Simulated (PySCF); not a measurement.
Point groups of optimised structures. Computed, not measured: PBE0-D3(BJ)/def2-SVP geometry optimisation, gas phase in PySCF 2.14.0. The symmetry is that of the one conformer found, every atom within 0.08 Å of its image; none is proved a minimum here. The geometries of the anions come from a basis without diffuse functions.

Problem. `[Br:1][BH-:2]1[NH2+:3][BH2-:4][NH2+:5]1` with Br1–B2–N3–B4 124°, B2–N3–B4–N5 -9°, N3–B4–N5–B2 9°, Br1–B2–N5–B4 -124°: symmetry, top, dipole?

Solution. Cs; near-prolate asymmetric top; symmetry number 1; 2 operations, which sort the 12 atoms into 9 sets; dipole 1.64 D, in the ac plane, which is the mirror; A, B, C = 7860, 1659, 1493 MHz; heavy atoms equivalent by symmetry: N3/N5.

Problem. What symmetry has `[O-:1][c:2]1[cH:3][cH:4][c:5]2[cH:6][cH:7][cH:8][cH:9][c:10]2[cH:11]1` (charge -1)?

Solution. Cs; asymmetric top; symmetry number 1; 2 operations, which sort the 18 atoms into 18 sets; dipole about the centre of mass 5.73 D, in the ab plane, which is the mirror; heavy atoms equivalent by symmetry: none.

Problem. `[SiH3][SeH]` (silaneselenol): symmetry, top, dipole?

Solution. Cs; near-prolate asymmetric top; symmetry number 1; 2 operations, which sort the 6 atoms into 5 sets; dipole 0.98 D, in the ab plane, which is the mirror; A, B, C = 62257, 4018, 3949 MHz.

Problem. What symmetry has `[cH:1]1[cH:2][cH:3][n:4][cH:5][cH:6]1`?

Solution. C2v; asymmetric top; symmetry number 2; 4 operations, which sort the 11 atoms into 7 sets; dipole 2.17 D, along a, the twofold axis; A, B, C = 6049, 5838, 2971 MHz; heavy atoms equivalent by symmetry: C2/C6, C3/C5.

Problem. Point group, rotor type and polarity of `[F:1][CH:2]1[CH2:3][NH:4][CH2:5]1` with F1–C2–C3–N4 102°, C2–C3–N4–C5 12°, C3–N4–C5–C2 -12°, F1–C2–C5–N4 -102°?

Solution. Cs; asymmetric top; symmetry number 1; 2 operations, which sort the 11 atoms into 8 sets; dipole 2.63 D, in the ac plane, which is the mirror.

Cost: 5 timed runs behind this (PBE0-D3(BJ)/def2-SVP geometry optimisation; inputs of 6 to 18 atoms) took 5.8 s to 4.1 min of wall time each (median 39 s), on one thread of Arm Neoverse N1 or Arm Neoverse V1 (where recorded). Some hosts were shared, so the times are rough.
